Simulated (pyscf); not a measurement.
`[O][Ta]([Cl])([Cl])([Cl])[Cl]` [doublet] + `[H][H]` → `[OH][Ta]([Cl])([Cl])([Cl])[Cl]` + `[H]` [doublet], a hydrogen abstraction (doublet surface; H–H broken, H–O formed). Structures and frequencies: ωB97X-D3(BJ)/def2-SVP in PySCF. Energies in kJ/mol from the separated reactants.

Small-basis levels: PySCF, no dispersion term, spherical d functions. AM1 to PM7: differences of heats of formation from MOPAC, which are fitted to 298 K values and so differ in kind from electronic energies by zero-point and thermal terms. GFN2-xTB: tblite. Open shells are spin-unrestricted. 

```tsv
level	barrier	reaction energy
HF/6-31G*+LANL2DZ	114.1	-10.5
SVWN5/6-31G*+LANL2DZ	-7.9	-9.5
BP86/6-31G*+LANL2DZ	36.3	+33.7
PBE/6-31G*+LANL2DZ	31.4	+16.8
B3LYP/LANL2DZ	34.8	-14.1
B3LYP/6-31G*+LANL2DZ	49.2	+19.3
M06-2X/6-31G*+LANL2DZ	49.9	-21.2
B3LYP/6-311+G**+LANL2DZ	39.0	-16.2
PBE/def2-SVP	22.6	-10.8
B3LYP/def2-SVP	40.8	-8.3
GFN2-xTB	-61.0	-179.2
PM7	46.4	+100.3
ωB97M-D3(BJ)/def2-TZVP	46.0	-30.3
```

Against the last row the barrier runs from -107.0 (GFN2-xTB) to +68.0 kJ/mol (HF/6-31G*+LANL2DZ). At SVWN5/6-31G*+LANL2DZ, GFN2-xTB, PM7 this geometry lies under one side, so the entry may be no barrier of that level: it is a single point on another level's saddle. ωB97M-D3(BJ)/def2-TZVP has limits of its own. This is the saddle that the search found; another between the same sides may lie lower. The angle at the transferred H is 164°. Open-shell species with a d-block atom are single-reference here; other states, and whether the spin sits on metal or ligand, were not checked. In the def2 sets elements past Kr carry core potentials, without spin-orbit coupling.
